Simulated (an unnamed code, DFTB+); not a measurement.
## Strength of the C–S bond: C3H4S → C3H3 + HS

Species: C3H4S (2-propyne-1-thiol) `C#CCS`, singlet; C3H3 `[CH]=C=C`, doublet; HS, doublet. 

Shapes, held fixed at every level: PBE0-D4/def2-TZVP. Flexible molecules stand in one conformer, not always the lowest. Programs: unnamed code, DFTB+ 25.1. The zero-point and thermal change to 298 K, harmonic and unscaled (PBE0-D4/def2-TZVP), is -17.1 kJ/mol.

```tsv
level	kind	ΔH(298 K) (kJ/mol)	core time (sum over the molecules)
DFTB1	semi-empirical	+361.4	–
HF/def2-SVP	Hartree–Fock	+109.6	–
HF/def2-TZVPP	Hartree–Fock	+114.9	–
PBE-D4/def2-TZVPP	GGA	+247.9	13 s
PBE0-D4/def2-TZVPP	global hybrid	+244.0	13 s
r2SCAN0-D4/def2-TZVPP	global hybrid	+220.0	24 s
wB97M-V/def2-TZVPP	range-separated hybrid	+256.1	47 s
B2PLYP/def2-TZVPP	double hybrid	+238.1	23 s
```

B2PLYP/def2-TZVPP gives ΔH(298 K) = +238.1 kJ/mol; the levels span +109.6 to +361.4. DFTB1 strays far from the other rows. The median of the levels is +241.1. Hartree–Fock misses the correlation of the pair that is broken and comes out low. No measured value is set beside it here. Spin contamination: C3H3 (⟨S²⟩ up to 0.96). Open shells run unrestricted unless RO is named. Core time is wall time times threads, on shared x86 and Arm servers, and rough.

Cost: 27 timed runs behind this (inputs of 2 to 8 atoms), on 1 to 4 threads of various AMD EPYC, Arm Neoverse and Intel Xeon processors, plus one NVIDIA H100 GPU for one of the runs. The hosts and some GPUs were shared, and the unnamed code was a development build.
